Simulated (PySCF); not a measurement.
C2H5O (SMILES CC[O]), doublet, geometry from GFN2-xTB. Base run: B3LYP/def2-SVP in PySCF.

Geometry (Å):
```xyz
8

C      1.1719    -0.1386     0.2334
C     -0.3436    -0.3111     0.1540
O     -1.0305     0.5890    -0.5006
H      1.6208    -0.9488     0.8014
H      1.5952    -0.1238    -0.7686
H      1.4116     0.8102     0.7085
H     -0.7664    -0.4213     1.1883
H     -0.5876    -1.3302    -0.2492
```
Charge 0, spin multiplicity 2.
Orbitals are unrestricted.
All else is at PySCF's defaults.
Base energy -154.25255 Eh.

Each row names what was changed in the base input (with any setting that the change needs).

```json
[
 {"change": "base", "ΔE vs base (eV)": "0.00", "<S^2>": "0.754", "SCF cycles": "11", "dipole (D)": "1.94"},
 {"change": "charge = -1; multiplicity = 1", "ΔE vs base (eV)": "-0.70", "<S^2>": "0.000", "SCF cycles": "11", "dipole (D)": "-"},
 {"change": "charge = 0; multiplicity = 6", "ΔE vs base (eV)": "?", "<S^2>": "?", "SCF cycles": "12", "dipole (D)": "1.36"},
 {"change": "charge = 1; multiplicity = 3", "ΔE vs base (eV)": "?", "<S^2>": "?", "SCF cycles": "12", "dipole (D)": "-"},
 {"change": "charge = 1; multiplicity = 1", "ΔE vs base (eV)": "11.46", "<S^2>": "0.000", "SCF cycles": "11", "dipole (D)": "-"},
 {"change": "charge = 2; multiplicity = 2", "ΔE vs base (eV)": "30.03", "<S^2>": "0.793", "SCF cycles": "18", "dipole (D)": "-"},
 {"change": "reference = restricted open-shell", "ΔE vs base (eV)": "0.05", "<S^2>": "0.750", "SCF cycles": "10", "dipole (D)": "1.94"},
 {"change": "charge = 2; multiplicity = 2; reference = restricted open-shell", "ΔE vs base (eV)": "?", "<S^2>": "0.750", "SCF cycles": "17", "dipole (D)": "-"},
 {"change": "charge = 0; multiplicity = 6; reference = restricted open-shell", "ΔE vs base (eV)": "19.29", "<S^2>": "8.750", "SCF cycles": "16", "dipole (D)": "1.36"},
 {"change": "charge = 0; multiplicity = 4; reference = restricted open-shell", "ΔE vs base (eV)": "7.69", "<S^2>": "3.750", "SCF cycles": "12", "dipole (D)": "2.23"},
 {"change": "charge = 0; multiplicity = 4", "ΔE vs base (eV)": "7.58", "<S^2>": "3.759", "SCF cycles": "13", "dipole (D)": "2.25"}
]
```

Q: Some entries are withheld; supply them.

A: 
- charge = 0; multiplicity = 6, ΔE vs base (eV): 19.14
- charge = 0; multiplicity = 6, <S^2>: 8.762
- charge = 1; multiplicity = 3, ΔE vs base (eV): 10.05
- charge = 1; multiplicity = 3, <S^2>: 2.010
- charge = 2; multiplicity = 2; reference = restricted open-shell, ΔE vs base (eV): 30.05

Open shells are given as the SCF converged; they aren't shown to be the lowest states, and a large step between rows can be another state.

All states are at the same geometry, so the differences are vertical. Another spin state of an ion may lie lower. Anions depend strongly on diffuse functions, and one that lies above the neutral species isn't bound at this level. A row whose <S^2> is well above S(S+1) is a mixture of spin states.
